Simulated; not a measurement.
**K3Sb (Fm-3m, No. 225; structure not from a measured cell)**

Computed with PBE (PAW).

Settings: plane-wave cutoff 520 eV, 8×8×8 k mesh, Fermi–Dirac smearing 0.01 eV, scalar-relativistic PAW data made under PBE.

Cell (relaxed with PBEsol):

```cif
data_K3Sb
_chemical_formula_sum 'K3 Sb1'
_space_group_name_H-M_alt 'P 1'
_space_group_IT_number 1
_cell_length_a 5.93180
_cell_length_b 5.93180
_cell_length_c 5.93180
_cell_angle_alpha 60.000
_cell_angle_beta 60.000
_cell_angle_gamma 60.000
loop_
_space_group_symop_operation_xyz
  'x, y, z'
loop_
_atom_site_label
_atom_site_type_symbol
_atom_site_fract_x
_atom_site_fract_y
_atom_site_fract_z
_atom_site_occupancy
K1 K 0.50000 0.50000 0.50000 1
K2 K 0.75000 0.75000 0.75000 1
K3 K 0.25000 0.25000 0.25000 1
Sb1 Sb 0.00000 0.00000 0.00000 1
```

```json
{
 "band_gap": "0.89 eV"
}
```

Note: cell and atoms aren't relaxed at this level (pressure 0.9 GPa).

Spin–orbit coupling is not included; with these elements it can move the gap by several tenths of an eV or more.

Cost on a shared machine: very roughly 14 core-seconds.
